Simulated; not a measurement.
A nudged elastic band was laid between two geometries of CH$_{5}$OPS (9 atoms, charge 0, multiplicity 1).

Method: RKS PBE0/def2-SVP.

```yaml
movable_images: 9
climbing_image: from the first iteration
spring: 5.0 eV/Å²
optimiser: fire
start_path: IDPP
force_threshold: 0.05 eV/Å
iteration_limit: 60
end_points: relaxed
```

Image 0:

```xyz
9
Properties=species:S:1:pos:R:3
O -0.354 0.487 -1.498
C 0.632 0.745 -0.573
S 1.370 -0.733 0.249
P -0.234 -1.518 1.381
H -1.145 0.193 -1.032
H 0.309 1.433 0.231
H 1.484 1.199 -1.101
H -1.247 -1.551 0.367
H -0.727 -0.302 1.960
```

Image 10:

```xyz
9
Properties=species:S:1:pos:R:3
O -0.604 0.352 -1.322
C 0.507 0.701 -0.578
S 1.273 -0.680 0.360
P -0.303 -1.337 1.624
H -0.343 -0.337 -1.946
H 0.199 1.485 0.130
H 1.344 1.091 -1.189
H -1.356 -1.235 0.664
H -0.628 -0.085 2.240
```

Task: Which bonds break or form, and what moves?

Result: No bond is made or broken. The dihedral H5–O1–C2–S3 goes from 71 to -59°.

Task: Give the energies along the band, and the barrier.

Result: It converged. The highest image is number 5 of 0 to 10, 1.7 kcal/mol above the first end and 3.7 kcal/mol above the last; the last end lies 2.0 kcal/mol below the first. Another band between the same ends (9 images) ends at a top of the same energy, where a vibrational analysis finds 1 clearly imaginary mode.

```tsv
image	path coordinate (Å)	energy (kcal/mol)	dihedral H5–O1–C2–S3 (°)
0	0.00	0.0	71
1	0.22	0.0	69
2	0.44	0.2	65
3	0.66	0.5	55
4	0.89	1.2	36
5	1.11	1.7	15
6	1.28	1.3	-2
7	1.44	0.2	-19
8	1.61	-1.1	-35
9	1.78	-1.8	-49
10	1.95	-2.0	-59
```

Task: What is the geometry of the highest image?

Result: 
```xyz
9
Properties=species:S:1:pos:R:3:forces:R:3
O -0.403 0.545 -1.555 -0.01 0.01 -0.01
C 0.587 0.732 -0.600 0.00 -0.01 0.01
S 1.224 -0.799 0.165 0.00 0.00 0.00
P -0.313 -1.387 1.512 0.00 0.00 0.00
H -0.747 -0.351 -1.475 0.01 0.00 0.01
H 0.250 1.397 0.216 0.00 0.00 0.00
H 1.476 1.190 -1.068 0.00 0.00 0.00
H -1.445 -1.250 0.644 0.00 0.00 0.00
H -0.540 -0.124 2.145 0.00 0.00 0.00
```

The run took 6.5 min on 1 thread of AMD EPYC 9R45 96-Core Processor (Zen 5), with other jobs on the host, peak memory 0.21 GiB.
